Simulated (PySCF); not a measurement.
# C5H5F: core binding energies at several levels of theory

How much do the core binding energies of C5H5F (`C=CC#CCF`) depend on the level of theory, and what does each level cost?

The runs use PySCF 2.14.0, with density-fitted response routines of our own; the level of theory stands in each step. All values are computed, except where a source is named. Atoms are numbered from 0 throughout.

### Step 1. The molecule as given

11 atoms, charge 0, multiplicity 1; geometry from: GFN2-xTB. The atoms were then displaced at random by about 0.01 Å, so the start is not that level's minimum.

Bonds of the start (Å): C0–C1 1.34, C1–C2 1.42, C2–C3 1.15, C3–C4 1.48, C4–F5 1.37, C0–H6 1.10, C0–H7 1.07, C1–H8 1.06, C4–H9 1.12, C4–H10 1.10.

### Step 2. Geometry optimisation at PBE0-D3(BJ)/def2-SVP

Job settings and geometry (Å):

```
{"job": {"xc": "PBE0", "basis": "def2-SVP", "d3": "d3bj", "grid": 1, "shake": 0.01, "kind": "geom"}, "charge": 0, "multiplicity": 1}
C      2.476770     0.416890     0.397370
C      1.624010    -0.348750    -0.287800
C      0.206310    -0.222330    -0.260210
C     -0.937250    -0.093620    -0.218720
C     -2.417380    -0.014950    -0.231040
F     -2.979530    -0.985740    -1.011860
H      2.101830     1.233510     1.024710
H      3.538920     0.321480     0.332220
H      1.998780    -1.135650    -0.898750
H     -2.820660    -0.148300     0.801250
H     -2.753690     0.951650    -0.622920
```

The run is started by

```
$ OMP_NUM_THREADS=1 python probes_run.py task.json out
```

This one command runs all jobs of the session in turn.

Output:

```text
step   0  E = -292.72611009  max force = 0.172728
step   1  E = -292.73641378  max force = 0.021999
step   2  E = -292.73681242  max force = 0.005355
step   3  E = -292.73728608  max force = 0.008117
step   4  E = -292.73742172  max force = 0.004842
step   5  E = -292.73749024  max force = 0.001319
step   6  E = -292.73750849  max force = 0.000683
step   7  E = -292.73751524  max force = 0.000498
step   8  E = -292.73752024  max force = 0.000364
optimisation converged
```

Wall time 29 s (1 thread of Arm Neoverse V2, shared host); peak memory 0.43 GiB.

Relaxation path:

| step | energy from step 0 (eV) | largest force component (eV/Å) |
| --- | --- | --- |
| 0 | 0.0000 | 8.8820 |
| 1 | -0.2804 | 1.1312 |
| 2 | -0.2912 | 0.2754 |
| 3 | -0.3041 | 0.4174 |
| 4 | -0.3078 | 0.2490 |
| 5 | -0.3097 | 0.0678 |
| 6 | -0.3102 | 0.0351 |
| 7 | -0.3103 | 0.0256 |
| 8 | -0.3105 | 0.0187 |

Distances of close pairs at the start and the end, largest changes first:

| bond | before (Å) | after (Å) | change (Å) |
| --- | --- | --- | --- |
| C2–C3 | 1.152 | 1.215 | +0.064 |
| C1–H8 | 1.064 | 1.097 | +0.032 |
| C3–C4 | 1.482 | 1.455 | -0.027 |
| C0–H7 | 1.068 | 1.092 | +0.023 |
| C4–H9 | 1.116 | 1.105 | -0.012 |
| C4–H10 | 1.096 | 1.105 | +0.009 |
| C0–C1 | 1.335 | 1.341 | +0.006 |
| C4–F5 | 1.367 | 1.370 | +0.004 |

The next job starts from the end point, and lists it.

| at the end point | value |
| --- | --- |
| rotational constants (GHz, main isotopes) | 22.067, 1.265, 1.205 |
| dipole moment (D) | 1.87 |

### Step 3. X-ray photoelectron lines: SCAN, X2C

Job settings and geometry (Å):

```
{"job": {"kind": "xps"}, "charge": 0, "multiplicity": 1}
C      2.521092     0.452604     0.165559
C      1.613100    -0.327044    -0.439301
C      0.205376    -0.212914    -0.278208
C     -1.001693    -0.141685    -0.155865
C     -2.445388    -0.039013    -0.002139
F     -3.108743    -1.033603    -0.672053
H      2.223595     1.253939     0.846827
H      3.588423     0.303238    -0.009551
H      1.949237    -1.121738    -1.116006
H     -2.713341    -0.097257     1.067826
H     -2.793827     0.937710    -0.382734
```

Level: delta-SCF UKS SCAN, pcX-2 on the ionised atom, pcseg-1 elsewhere, spin-free X2C.

Output:

```text
ground state, core basis on atom 0 (C), 140 functions
  cycle   1  E = -293.21213819  |g| = 5.29e-01
  cycle   2  E = -293.16173095  |g| = 7.52e-01
  cycle   3  E = -293.26322488  |g| = 1.96e-01
  cycle   4  E = -293.27148141  |g| = 8.62e-02
  cycle   5  E = -293.27327092  |g| = 2.72e-02
  cycle   6  E = -293.27344837  |g| = 5.35e-03
  cycle   7  E = -293.27345302  |g| = 3.70e-03
  cycle   8  E = -293.27345599  |g| = 7.95e-04
  cycle   9  E = -293.27345547  |g| = 2.56e-04
  E(ground) = -293.27915324 Eh
hole in C 1s of atom 0
  cycle   1  E = -282.01123578  |g| = 1.50e+00
  cycle   2  E = -280.67137081  |g| = 2.04e+00
  cycle   3  E = -282.30889328  |g| = 6.99e-01
  cycle   4  E = -282.39151798  |g| = 6.04e-01
  cycle   5  E = -282.58959296  |g| = 1.67e-01
  cycle   6  E = -282.60144823  |g| = 6.12e-02
  cycle   7  E = -282.60287831  |g| = 1.67e-02
  cycle   8  E = -282.60300956  |g| = 7.92e-03
  cycle   9  E = -282.60306058  |g| = 4.23e-03
  cycle  10  E = -282.60308257  |g| = 2.54e-03
  cycle  11  E = -282.60309999  |g| = 1.11e-03
  cycle  12  E = -282.60310545  |g| = 6.70e-04
  cycle  13  E = -282.60310618  |g| = 4.70e-04
  E(ion) = -282.60858731 Eh   <S^2> = 0.7994   hole on atom = 1.000   binding energy = 290.361 eV
ground state, core basis on atom 1 (C), 140 functions
  cycle   1  E = -293.27409255  |g| = 6.15e-02
  cycle   2  E = -293.27324834  |g| = 6.05e-02
  cycle   3  E = -293.27371361  |g| = 4.43e-02
  cycle   4  E = -293.27425279  |g| = 1.48e-02
  cycle   5  E = -293.27430839  |g| = 2.71e-03
  cycle   6  E = -293.27431230  |g| = 4.91e-04
  E(ground) = -293.28031701 Eh
hole in C 1s of atom 1
  cycle   1  E = -281.99075128  |g| = 1.51e+00
  cycle   2  E = -278.88920361  |g| = 2.51e+00
  cycle   3  E = -281.78106890  |g| = 1.17e+00
  cycle   4  E = -282.47975491  |g| = 4.25e-01
  cycle   5  E = -282.50139964  |g| = 3.61e-01
  cycle   6  E = -282.55698211  |g| = 1.15e-01
  cycle   7  E = -282.56324228  |g| = 2.95e-02
  cycle   8  E = -282.56363658  |g| = 2.15e-02
  cycle   9  E = -282.56406285  |g| = 8.94e-03
  cycle  10  E = -282.56431875  |g| = 8.10e-03
  cycle  11  E = -282.56461752  |g| = 6.97e-03
  cycle  12  E = -282.56483674  |g| = 4.62e-03
  cycle  13  E = -282.56486581  |g| = 2.05e-03
  cycle  14  E = -282.56487780  |g| = 1.39e-03
  cycle  15  E = -282.56488249  |g| = 8.29e-04
  cycle  16  E = -282.56488398  |g| = 5.92e-04
  cycle  17  E = -282.56488475  |g| = 4.32e-04
  E(ion) = -282.56987381 Eh   <S^2> = 0.9012   hole on atom = 1.000   binding energy = 291.446 eV
ground state, core basis on atom 2 (C), 140 functions
  cycle   1  E = -293.27727213  |g| = 5.97e-02
  cycle   2  E = -293.27675555  |g| = 4.87e-02
  cycle   3  E = -293.27656269  |g| = 5.44e-02
  cycle   4  E = -293.27735793  |g| = 1.37e-02
  cycle   5  E = -293.27740703  |g| = 2.82e-03
  cycle   6  E = -293.27740885  |g| = 3.40e-04
  E(ground) = -293.28412931 Eh
hole in C 1s of atom 2
  cycle   1  E = -282.01491577  |g| = 1.51e+00
  cycle   2  E = -280.62131887  |g| = 2.16e+00
  cycle   3  E = -282.34137907  |g| = 7.27e-01
  cycle   4  E = -282.50845413  |g| = 4.07e-01
  cycle   5  E = -282.57612460  |g| = 1.73e-01
  cycle   6  E = -282.58946565  |g| = 8.00e-02
  cycle   7  E = -282.59257549  |g| = 2.56e-02
  cycle   8  E = -282.59315372  |g| = 1.38e-02
  cycle   9  E = -282.59347907  |g| = 1.01e-02
  cycle  10  E = -282.59375277  |g| = 7.45e-03
  cycle  11  E = -282.59399355  |g| = 4.74e-03
  cycle  12  E = -282.59412134  |g| = 2.98e-03
  cycle  13  E = -282.59416295  |g| = 1.84e-03
  cycle  14  E = -282.59417658  |g| = 1.06e-03
  cycle  15  E = -282.59417797  |g| = 4.24e-04
  E(ion) = -282.59940637 Eh   <S^2> = 0.9030   hole on atom = 1.000   binding energy = 290.746 eV
ground state, core basis on atom 3 (C), 140 functions
  cycle   1  E = -293.27741421  |g| = 6.33e-02
  cycle   2  E = -293.27607922  |g| = 7.74e-02
  cycle   3  E = -293.27683480  |g| = 5.47e-02
  cycle   4  E = -293.27761460  |g| = 9.03e-03
  cycle   5  E = -293.27763707  |g| = 1.50e-03
  cycle   6  E = -293.27763867  |g| = 4.17e-04
  E(ground) = -293.28448764 Eh
hole in C 1s of atom 3
  cycle   1  E = -282.02013054  |g| = 1.52e+00
  cycle   2  E = -280.39805023  |g| = 2.23e+00
  cycle   3  E = -282.33413358  |g| = 7.02e-01
  cycle   4  E = -282.51796250  |g| = 3.91e-01
  cycle   5  E = -282.59782884  |g| = 1.22e-01
  cycle   6  E = -282.60475164  |g| = 5.14e-02
  cycle   7  E = -282.60617487  |g| = 1.89e-02
  cycle   8  E = -282.60642581  |g| = 1.54e-02
  cycle   9  E = -282.60664577  |g| = 7.27e-03
  cycle  10  E = -282.60683738  |g| = 5.93e-03
  cycle  11  E = -282.60689156  |g| = 3.47e-03
  cycle  12  E = -282.60691485  |g| = 2.11e-03
  cycle  13  E = -282.60692379  |g| = 1.13e-03
  cycle  14  E = -282.60692897  |g| = 8.05e-04
  cycle  15  E = -282.60693371  |g| = 4.21e-04
  E(ion) = -282.61229198 Eh   <S^2> = 0.8652   hole on atom = 1.000   binding energy = 290.405 eV
ground state, core basis on atom 4 (C), 140 functions
  cycle   1  E = -293.27732781  |g| = 6.06e-02
  cycle   2  E = -293.27654339  |g| = 6.01e-02
  cycle   3  E = -293.27656830  |g| = 5.80e-02
  cycle   4  E = -293.27745452  |g| = 1.10e-02
  cycle   5  E = -293.27747927  |g| = 1.69e-03
  cycle   6  E = -293.27747965  |g| = 4.42e-04
  E(ground) = -293.28239135 Eh
hole in C 1s of atom 4
  cycle   1  E = -281.92458181  |g| = 1.50e+00
  cycle   2  E = -278.63789774  |g| = 2.64e+00
  cycle   3  E = -279.00873637  |g| = 2.36e+00
  cycle   4  E = -282.40224045  |g| = 4.16e-01
  cycle   5  E = -282.40239683  |g| = 4.18e-01
  cycle   6  E = -282.46578298  |g| = 1.37e-01
  cycle   7  E = -282.47496465  |g| = 3.46e-02
  cycle   8  E = -282.47546967  |g| = 1.44e-02
  cycle   9  E = -282.47558131  |g| = 6.97e-03
  cycle  10  E = -282.47561247  |g| = 4.43e-03
  cycle  11  E = -282.47563581  |g| = 2.75e-03
  cycle  12  E = -282.47565090  |g| = 1.70e-03
  cycle  13  E = -282.47566582  |g| = 1.41e-03
  cycle  14  E = -282.47568307  |g| = 1.18e-03
  cycle  15  E = -282.47570425  |g| = 9.49e-04
  cycle  16  E = -282.47571243  |g| = 8.40e-04
  cycle  17  E = -282.47571922  |g| = 8.57e-04
  cycle  18  E = -282.47573160  |g| = 5.85e-04
  cycle  19  E = -282.47573640  |g| = 4.23e-04
  E(ion) = -282.48117175 Eh   <S^2> = 0.7908   hole on atom = 1.000   binding energy = 293.916 eV
ground state, core basis on atom 5 (F), 140 functions
  cycle   1  E = -293.31833864  |g| = 1.16e-01
  cycle   2  E = -293.31809361  |g| = 5.25e-02
  cycle   3  E = -293.31792703  |g| = 6.20e-02
  cycle   4  E = -293.31845809  |g| = 1.13e-02
  cycle   5  E = -293.31848878  |g| = 2.42e-03
  cycle   6  E = -293.31849209  |g| = 2.76e-04
  E(ground) = -293.32603112 Eh
hole in F 1s of atom 5
  cycle   1  E = -266.96968692  |g| = 2.58e+00
  cycle   2  E = -265.36374444  |g| = 2.56e+00
  cycle   3  E = -265.87383930  |g| = 1.72e+00
  cycle   4  E = -267.70694908  |g| = 5.67e-01
  cycle   5  E = -267.71245770  |g| = 5.12e-01
  cycle   6  E = -267.86090192  |g| = 9.45e-02
  cycle   7  E = -267.86387405  |g| = 5.13e-02
  cycle   8  E = -267.86517014  |g| = 2.20e-02
  cycle   9  E = -267.86541025  |g| = 8.95e-03
  cycle  10  E = -267.86545433  |g| = 1.77e-03
  cycle  11  E = -267.86545552  |g| = 3.72e-04
  E(ion) = -267.87881292 Eh   <S^2> = 0.7580   hole on atom = 1.000   binding energy = 692.454 eV
```

It took 28 s on 1 thread of Arm Neoverse V2, shared host; peak memory 0.46 GiB.

Binding energies by hole, beside the orbital energy of the ground state; the difference holds orbital relaxation and, for a density functional, its self-interaction error:

| hole | stands for | environment | ΔSCF (eV) | −ε (eV) | ⟨S²⟩ |
| --- | --- | --- | --- | --- | --- |
| C1s on C0 | C0 | terminal =CH2 carbon | 290.36 | 274.1 | 0.799 |
| C1s on C1 | C1 | alkene CH | 291.45 (doubtful) | 274.7 | 0.901 |
| C1s on C2 | C2 | alkyne carbon | 290.75 (doubtful) | 274.1 | 0.903 |
| C1s on C3 | C3 | alkyne carbon | 290.41 (doubtful) | 274.0 | 0.865 |
| C1s on C4 | C4 | propargylic sp3 CH2 bonded to F | 293.92 | 276.6 | 0.791 |
| F1s on F5 | F5 | fluorine on an sp3 carbon | 692.45 | 666.6 | 0.758 |

Doubtful: the ion did not converge, its hole moved, or its ⟨S²⟩ is well above 0.75.

### Step 4. Core holes by ΔSCF: B3LYP, X2C

Settings changed since step 3:

```diff
@@ -1,2 +1,2 @@
-{"job": {"kind": "xps"}, "charge": 0, "multiplicity": 1}
+{"job": {"kind": "xps", "xc": "B3LYP"}, "charge": 0, "multiplicity": 1}
 C      2.521092     0.452604     0.165559
```

With the program's defaults for keys left out, this is: delta-SCF UKS B3LYP, pcX-2 on the ionised atom, pcseg-1 elsewhere, spin-free X2C.

Output:

```text
ground state, core basis on atom 0 (C), 140 functions
  cycle   1  E = -293.35965808  |g| = 5.06e-01
  cycle   2  E = -293.32059861  |g| = 7.02e-01
  cycle   3  E = -293.40798065  |g| = 1.29e-01
  cycle   4  E = -293.41107278  |g| = 6.77e-02
  cycle   5  E = -293.41213688  |g| = 1.99e-02
  cycle   6  E = -293.41223282  |g| = 4.50e-03
  cycle   7  E = -293.41223666  |g| = 2.30e-03
  cycle   8  E = -293.41223686  |g| = 2.71e-04
  E(ground) = -293.41240224 Eh
hole in C 1s of atom 0
  cycle   1  E = -282.15261281  |g| = 1.51e+00
  cycle   2  E = -281.15164469  |g| = 1.95e+00
  cycle   3  E = -282.57149659  |g| = 5.32e-01
  cycle   4  E = -282.60279536  |g| = 4.80e-01
  cycle   5  E = -282.72853592  |g| = 1.13e-01
  cycle   6  E = -282.73430608  |g| = 3.25e-02
  cycle   7  E = -282.73486854  |g| = 7.47e-03
  cycle   8  E = -282.73490424  |g| = 2.85e-03
  cycle   9  E = -282.73491551  |g| = 1.35e-03
  cycle  10  E = -282.73492087  |g| = 9.40e-04
  cycle  11  E = -282.73492234  |g| = 3.39e-04
  E(ion) = -282.73511245 Eh   <S^2> = 0.7731   hole on atom = 1.000   binding energy = 290.544 eV
ground state, core basis on atom 1 (C), 140 functions
  cycle   1  E = -293.41275021  |g| = 4.40e-02
  cycle   2  E = -293.41254605  |g| = 3.36e-02
  cycle   3  E = -293.41260589  |g| = 2.98e-02
  cycle   4  E = -293.41281761  |g| = 7.31e-03
  cycle   5  E = -293.41283074  |g| = 1.30e-03
  cycle   6  E = -293.41283090  |g| = 1.38e-04
  E(ground) = -293.41298938 Eh
hole in C 1s of atom 1
  cycle   1  E = -282.13465326  |g| = 1.52e+00
  cycle   2  E = -280.95583058  |g| = 2.06e+00
  cycle   3  E = -282.45849918  |g| = 6.61e-01
  cycle   4  E = -282.57395953  |g| = 4.89e-01
  cycle   5  E = -282.69196298  |g| = 1.21e-01
  cycle   6  E = -282.69685634  |g| = 4.65e-02
  cycle   7  E = -282.69775484  |g| = 1.03e-02
  cycle   8  E = -282.69784290  |g| = 4.22e-03
  cycle   9  E = -282.69789055  |g| = 3.19e-03
  cycle  10  E = -282.69792297  |g| = 2.52e-03
  cycle  11  E = -282.69794843  |g| = 8.98e-04
  cycle  12  E = -282.69794982  |g| = 4.37e-04
  E(ion) = -282.69815935 Eh   <S^2> = 0.7814   hole on atom = 1.000   binding energy = 291.565 eV
ground state, core basis on atom 2 (C), 140 functions
  cycle   1  E = -293.41579593  |g| = 4.50e-02
  cycle   2  E = -293.41565153  |g| = 3.11e-02
  cycle   3  E = -293.41563997  |g| = 3.15e-02
  cycle   4  E = -293.41587054  |g| = 7.71e-03
  cycle   5  E = -293.41588510  |g| = 6.07e-04
  cycle   6  E = -293.41588532  |g| = 1.55e-04
  E(ground) = -293.41608738 Eh
hole in C 1s of atom 2
  cycle   1  E = -282.15740793  |g| = 1.52e+00
  cycle   2  E = -281.14070912  |g| = 2.02e+00
  cycle   3  E = -282.53929288  |g| = 6.38e-01
  cycle   4  E = -282.66403231  |g| = 3.42e-01
  cycle   5  E = -282.71966476  |g| = 9.53e-02
  cycle   6  E = -282.72400007  |g| = 3.18e-02
  cycle   7  E = -282.72448211  |g| = 1.06e-02
  cycle   8  E = -282.72457613  |g| = 4.49e-03
  cycle   9  E = -282.72462456  |g| = 3.01e-03
  cycle  10  E = -282.72464914  |g| = 1.93e-03
  cycle  11  E = -282.72465850  |g| = 4.00e-04
  E(ion) = -282.72489993 Eh   <S^2> = 0.7846   hole on atom = 1.000   binding energy = 290.922 eV
ground state, core basis on atom 3 (C), 140 functions
  cycle   1  E = -293.41591819  |g| = 4.74e-02
  cycle   2  E = -293.41521808  |g| = 5.81e-02
  cycle   3  E = -293.41582855  |g| = 3.04e-02
  cycle   4  E = -293.41606058  |g| = 2.56e-03
  cycle   5  E = -293.41606107  |g| = 5.69e-04
  cycle   6  E = -293.41606074  |g| = 1.33e-04
  E(ground) = -293.41627142 Eh
hole in C 1s of atom 3
  cycle   1  E = -282.16194378  |g| = 1.52e+00
  cycle   2  E = -280.89101773  |g| = 2.12e+00
  cycle   3  E = -282.56711533  |g| = 5.76e-01
  cycle   4  E = -282.68886131  |g| = 3.06e-01
  cycle   5  E = -282.73491443  |g| = 7.13e-02
  cycle   6  E = -282.73724779  |g| = 2.78e-02
  cycle   7  E = -282.73760654  |g| = 8.98e-03
  cycle   8  E = -282.73766575  |g| = 5.88e-03
  cycle   9  E = -282.73770518  |g| = 2.36e-03
  cycle  10  E = -282.73772776  |g| = 1.30e-03
  cycle  11  E = -282.73773030  |g| = 3.77e-04
  E(ion) = -282.73796015 Eh   <S^2> = 0.7842   hole on atom = 1.000   binding energy = 290.572 eV
ground state, core basis on atom 4 (C), 140 functions
  cycle   1  E = -293.41506780  |g| = 4.72e-02
  cycle   2  E = -293.41497684  |g| = 3.48e-02
  cycle   3  E = -293.41513480  |g| = 1.77e-02
  cycle   4  E = -293.41518417  |g| = 3.33e-03
  cycle   5  E = -293.41518752  |g| = 9.14e-04
  cycle   6  E = -293.41518711  |g| = 1.80e-04
  E(ground) = -293.41520695 Eh
hole in C 1s of atom 4
  cycle   1  E = -282.06733078  |g| = 1.51e+00
  cycle   2  E = -279.09556526  |g| = 2.55e+00
  cycle   3  E = -282.05189251  |g| = 1.03e+00
  cycle   4  E = -282.53089159  |g| = 4.44e-01
  cycle   5  E = -282.59228877  |g| = 1.93e-01
  cycle   6  E = -282.60660786  |g| = 1.12e-01
  cycle   7  E = -282.61166420  |g| = 1.78e-02
  cycle   8  E = -282.61179858  |g| = 5.85e-03
  cycle   9  E = -282.61181335  |g| = 2.96e-03
  cycle  10  E = -282.61181815  |g| = 1.07e-03
  cycle  11  E = -282.61181955  |g| = 6.08e-04
  cycle  12  E = -282.61182087  |g| = 2.09e-04
  E(ion) = -282.61181699 Eh   <S^2> = 0.7608   hole on atom = 1.000   binding energy = 293.975 eV
ground state, core basis on atom 5 (F), 140 functions
  cycle   1  E = -293.46252995  |g| = 8.32e-02
  cycle   2  E = -293.46231641  |g| = 5.16e-02
  cycle   3  E = -293.46247561  |g| = 3.90e-02
  cycle   4  E = -293.46268037  |g| = 5.17e-03
  cycle   5  E = -293.46268698  |g| = 9.03e-04
  cycle   6  E = -293.46268783  |g| = 2.02e-04
  E(ground) = -293.46287720 Eh
hole in F 1s of atom 5
  cycle   1  E = -267.12458961  |g| = 2.60e+00
  cycle   2  E = -265.61421392  |g| = 2.56e+00
  cycle   3  E = -266.95492163  |g| = 1.30e+00
  cycle   4  E = -267.86498153  |g| = 5.90e-01
  cycle   5  E = -267.97055291  |g| = 3.24e-01
  cycle   6  E = -268.02363126  |g| = 7.77e-02
  cycle   7  E = -268.02571799  |g| = 3.38e-02
  cycle   8  E = -268.02634294  |g| = 7.00e-03
  cycle   9  E = -268.02636520  |g| = 3.11e-03
  cycle  10  E = -268.02636966  |g| = 3.54e-04
  E(ion) = -268.02648681 Eh   <S^2> = 0.7554   hole on atom = 1.000   binding energy = 692.159 eV
```

Wall time 31 s (1 thread of Arm Neoverse V2, shared host); peak memory 0.53 GiB.

The holes in one table. −ε is the ground-state orbital energy:

| hole | stands for | environment | ΔSCF (eV) | −ε (eV) | ⟨S²⟩ |
| --- | --- | --- | --- | --- | --- |
| C1s on C0 | C0 | terminal =CH2 carbon | 290.54 | 277.5 | 0.773 |
| C1s on C1 | C1 | alkene CH | 291.57 | 278.0 | 0.781 |
| C1s on C2 | C2 | alkyne carbon | 290.92 | 277.4 | 0.785 |
| C1s on C3 | C3 | alkyne carbon | 290.57 | 277.3 | 0.784 |
| C1s on C4 | C4 | propargylic sp3 CH2 bonded to F | 293.98 | 279.9 | 0.761 |
| F1s on F5 | F5 | fluorine on an sp3 carbon | 692.16 | 672.0 | 0.755 |

[end of part 1 of 4]
